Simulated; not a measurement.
in.yaml

```yaml
crystal:
  periodic: [false, false, false]
  atoms:
    - {symbol: Ge, position_ang: [0.000000, -0.055892, 0.596569]}
    - {symbol: O, position_ang: [0.000000, 0.170654, -2.792869]}
    - {symbol: H, position_ang: [0.000000, 1.319190, 1.338833]}
basis:
  gaussian: {orbitals: cc-pVDZ}
magnetization: {spin_polarized: false, initial_magnetization: 3}
correlation: {method: ccsdtq, electrons: outside_noble_gas}
```

```sh
$ dft run in.yaml --threads 2 --pin off --events-out ev --progress --plain --max-ram 24576MiB --backend cuda --devices 0, --max-vram 18GiB
```

(1) Roughly how long does this take on 2 threads of AMD EPYC 7R13 with a shared H100 80 GB, shared host, and how much host memory?

```
814 factors; integrals over basis functions are off by at most 1.2e-7 eV
mean field evaluation 1: about -58514.0386 eV, gradient 2.7e1 eV
mean field evaluation 2: about -58514.0458 eV, gradient 2.7e1 eV
mean field evaluation 4: about -58514.2301 eV, gradient 2.9e1 eV
mean field evaluation 8: about -58516.4775 eV, gradient 1.5e1 eV
mean field evaluation 16: about -58522.1005 eV, gradient 5.1e-1 eV
mean field evaluation 32: about -58520.7149 eV, gradient 1.2e1 eV
mean field evaluation 64: about -58522.0409 eV, gradient 1.1e-1 eV
mean field evaluation 96: about -58522.0759 eV, gradient 8.1e-1 eV
mean field evaluation 128: about -58521.5872 eV, gradient 7.7e0 eV
mean field evaluation 160: about -58521.9669 eV, gradient 7.2e-1 eV
...
mean field -58522.11344160 eV, -2150.6480012655 hartree, gradient 7.5e-6 eV, S^2 3.750000; 24 other end points of the search recorded, 0 dependent functions left out
...
determinant -58522.11344160 eV, -2150.6480012655 hartree, with singles and doubles -58527.77831397 eV, -2150.8561814853 hartree
determinant -58522.04633143 eV, -2150.6455350122 hartree, with singles and doubles -58527.70669979 eV, -2150.8535497128 hartree
determinant -58522.04088654 eV, -2150.6453349162 hartree, with singles and doubles -58527.70251237 eV, -2150.8533958281 hartree
determinant -58521.98940768 eV, -2150.6434431032 hartree, with singles and doubles -58527.64949744 eV, -2150.8514475651 hartree
determinant -58521.98400410 eV, -2150.6432445252 hartree, with singles and doubles -58527.64682320 eV, -2150.8513492887 hartree
determinant -58521.96245843 eV, -2150.6424527365 hartree, with singles and doubles -58527.63475401 eV, -2150.8509057541 hartree
determinant -58522.11344160 eV, -2150.6480012655 hartree, with singles and doubles -58527.77857789 eV, -2150.8561911844 hartree
determinant -58522.04633143 eV, -2150.6455350122 hartree, with singles and doubles -58527.70681735 eV, -2150.8535540329 hartree
determinant -58522.04088654 eV, -2150.6453349162 hartree, with singles and doubles -58527.70251756 eV, -2150.8533960188 hartree
determinant -58521.98940768 eV, -2150.6434431032 hartree, with singles and doubles -58527.64943006 eV, -2150.8514450889 hartree
determinant -58521.98400410 eV, -2150.6432445252 hartree, with singles and doubles -58527.64797422 eV, -2150.8513915879 hartree
determinant -58521.96245843 eV, -2150.6424527365 hartree, with singles and doubles -58527.63301123 eV, -2150.8508417081 hartree
15 core orbitals not correlated: weight in the atoms' cores, before any rotation towards them, 1.000 or more for the frozen orbitals, at most 0.000 for the correlated occupied ones
reference -58522.11344160 eV, -2150.6480012655 hartree; 7, 4 occupied and 24, 27 virtual orbitals, 814 factors
second order -4.52758422 eV of doubles, -0.14886429 eV of singles
...
cycle  26  -5.75190192 eV  change    4.1e-8 eV  update   2.1e-6
cycle  27  -5.75190188 eV  change    3.9e-8 eV  update   3.0e-6
cycle  28  -5.75190189 eV  change   -1.2e-8 eV  update   4.6e-6
cycle  29  -5.75190193 eV  change   -4.2e-8 eV  update   5.1e-6
cycle  30  -5.75190196 eV  change   -3.0e-8 eV  update   3.6e-6
cycle  31  -5.75190196 eV  change   7.3e-10 eV  update   4.2e-6
cycle  32  -5.75190191 eV  change    4.8e-8 eV  update   4.6e-6
cycle  33  -5.75190187 eV  change    4.2e-8 eV  update   6.1e-6
cycle  34  -5.75190183 eV  change    4.6e-8 eV  update   3.6e-6
cycle  35  -5.75190179 eV  change    3.2e-8 eV  update   7.7e-7
Total energy: -58527.86534339 eV, -2150.8593797577 hartree
```

## Answers

(1) 3.2 min wall and 1.1 GiB.
